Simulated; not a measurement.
Redistribution: C3H7F + C4H9N → C3H9N + C4H7F

Species: C3H7F `CC(C)F`, singlet; C4H9N (cyclobutylamine) `NC1CCC1`, singlet; C3H9N (isopropylamine) `CC(C)N`, singlet; C4H7F `FC1CCC1`, singlet. The partners trade F for NH2; both sit on C, so the bond types are kept.

Shapes, held fixed at every level: PBE0-D4/def2-TZVP. Flexible molecules stand in one conformer, not always the lowest. Programs: an electronic-structure code. The zero-point and thermal change to 298 K, harmonic and unscaled (PBE0-D4/def2-TZVP), is +0.4 kJ/mol.

Question: Estimate ΔH(298 K) of this reaction.

Answer: The highest level, CCSD(T)/CBS estimate, gives ΔH(298 K) = +1.1 kJ/mol; the levels span +0.5 to +2.7. That is about zero within the method's error. The column of differences is taken from that level and isn't an error. No measured value is set beside it here. The CBS estimate extrapolates MP2 from def2-TZVPP and def2-QZVPP and adds CCSD(T) − MP2 in the triple-zeta set, cores frozen. Core time is wall time times threads, on shared x86 and Arm servers, and rough.

| level | kind | ΔH(298 K) (kJ/mol) | less CCSD(T)/CBS estimate | core time (sum over the molecules) |
| --- | --- | --- | --- | --- |
| PBE-D4/def2-TZVPP | GGA | +1.6 | +0.5 | 32 s |
| B3LYP-D4/def2-TZVPP | global hybrid | +2.7 | +1.6 | 53 s |
| BHLYP-D4/def2-TZVPP | global hybrid | +2.7 | +1.6 | 33 s |
| wB97M-V/def2-TZVPP | range-separated hybrid | +1.5 | +0.4 | 2.2 min |
| wB97X-V/def2-TZVPP | range-separated hybrid | +1.6 | +0.5 | 1.7 min |
| MP2/def2-TZVPP | perturbation theory | +0.5 | -0.6 | – |
| CCSD(T)/def2-SVP | coupled cluster or CI | +1.6 | +0.5 | 56 s |
| CCSD(T)/CBS estimate | coupled cluster or CI | +1.1 | 0.0 | 31 min |

Time and hardware: 32 of the runs behind this (inputs of 11 to 14 atoms) needed 2 s to 3.5 min of wall time each (median 5.8 s), on 2 to 4 threads of Arm Neoverse V1 or Arm Neoverse V2 (where recorded). Of these: BHLYP-D4/def2-TZVPP single point (4 runs), 2 to 2.9 s each; PBE0-D4/def2-TZVP vibrational analysis (4 runs), 67 s to 3.1 min each. Each time covers all that its run computed. Some hosts were shared with other jobs. The program was a development build.
